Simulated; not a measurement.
Born–Oppenheimer molecular dynamics of AlClH₃ (5 atoms, charge 0, multiplicity 2). It starts at the highest image of a converged band. Of that band: A vibrational analysis at the climbing image gives 2 clearly imaginary modes (529i, 387i cm⁻¹): a point of higher order. A lower path may pass nearby, or the ends, which weren't checked, may share the extra mode.

The calculation used UKS CAM-B3LYP/def2-SVP.

* ensemble: NVE (velocity Verlet)
* time step: 0.5 fs
* steps asked: 200
* starting velocities drawn for: 300 K
* seed: 4257

Frames 1 fs apart, positions in Å.

Velocities at 50 fs (Å/ps):

```
Al 1.98 1.75 -2.70
Cl -0.93 -2.26 0.13
H -25.96 -5.66 3.34
H -11.12 -8.20 -7.94
H 16.81 46.42 72.42
```

```xyz
5
Properties=species:S:1:pos:R:3 time_fs=50 energy_less_start_eV=-0.366 T=1246
Al 0.013 0.040 0.358
Cl -0.028 -0.055 2.215
H 1.382 -0.091 -0.425
H -1.397 -0.065 -0.314
H 0.694 1.880 6.192
5
Properties=species:S:1:pos:R:3 time_fs=51 energy_less_start_eV=-0.396 T=1323
Al 0.015 0.042 0.354
Cl -0.029 -0.057 2.216
H 1.356 -0.096 -0.421
H -1.409 -0.073 -0.324
H 0.710 1.927 6.264
5
Properties=species:S:1:pos:R:3 time_fs=52 energy_less_start_eV=-0.441 T=1437
Al 0.017 0.044 0.348
Cl -0.030 -0.059 2.219
H 1.333 -0.099 -0.420
H -1.419 -0.078 -0.335
H 0.727 1.973 6.337
5
Properties=species:S:1:pos:R:3 time_fs=53 energy_less_start_eV=-0.500 T=1589
Al 0.018 0.045 0.340
Cl -0.031 -0.062 2.223
H 1.315 -0.100 -0.422
H -1.427 -0.081 -0.347
H 0.744 2.019 6.409
5
Properties=species:S:1:pos:R:3 time_fs=54 energy_less_start_eV=-0.577 T=1788
Al 0.019 0.047 0.329
Cl -0.032 -0.064 2.230
H 1.307 -0.100 -0.429
H -1.432 -0.081 -0.360
H 0.761 2.066 6.481
5
Properties=species:S:1:pos:R:3 time_fs=55 energy_less_start_eV=-0.673 T=2035
Al 0.020 0.048 0.317
Cl -0.033 -0.067 2.237
H 1.308 -0.099 -0.441
H -1.433 -0.079 -0.373
H 0.778 2.112 6.554
5
Properties=species:S:1:pos:R:3 time_fs=56 energy_less_start_eV=-0.780 T=2311
Al 0.020 0.049 0.304
Cl -0.034 -0.069 2.246
H 1.319 -0.096 -0.459
H -1.429 -0.074 -0.386
H 0.794 2.159 6.626
5
Properties=species:S:1:pos:R:3 time_fs=57 energy_less_start_eV=-0.883 T=2577
Al 0.019 0.050 0.290
Cl -0.034 -0.072 2.256
H 1.339 -0.092 -0.481
H -1.422 -0.066 -0.398
H 0.811 2.205 6.698
5
Properties=species:S:1:pos:R:3 time_fs=58 energy_less_start_eV=-0.968 T=2795
Al 0.018 0.051 0.274
Cl -0.035 -0.074 2.267
H 1.364 -0.086 -0.506
H -1.411 -0.057 -0.411
H 0.828 2.251 6.771
5
Properties=species:S:1:pos:R:3 time_fs=59 energy_less_start_eV=-1.025 T=2941
Al 0.017 0.052 0.258
Cl -0.036 -0.077 2.278
H 1.390 -0.078 -0.531
H -1.398 -0.044 -0.424
H 0.845 2.298 6.843
5
Properties=species:S:1:pos:R:3 time_fs=60 energy_less_start_eV=-1.053 T=3016
Al 0.016 0.053 0.241
Cl -0.037 -0.079 2.290
H 1.416 -0.068 -0.554
H -1.385 -0.030 -0.438
H 0.862 2.344 6.915
5
Properties=species:S:1:pos:R:3 time_fs=61 energy_less_start_eV=-1.060 T=3033
Al 0.015 0.053 0.224
Cl -0.037 -0.082 2.302
H 1.437 -0.056 -0.575
H -1.373 -0.015 -0.455
H 0.878 2.390 6.988
```

Of the whole run (100 fs, mean temperature of the second half 2011 K): The conserved energy stayed within 0.12 meV per atom of its start (net change -0.033 meV per atom), so the integration is sound. The kinetic energy rose, since the run started high on the potential surface and went downhill. It ends in pieces (AlClH2 + H), so much of that is their flight and rotation, not heat. A run of 0.1 ps of so small a system gives no equilibrium averages.

Time of the run: 3.2 min on 1 thread of Intel(R) Xeon(R) 6975P-C (Granite Rapids), with other jobs on the host, peak memory 0.15 GiB.
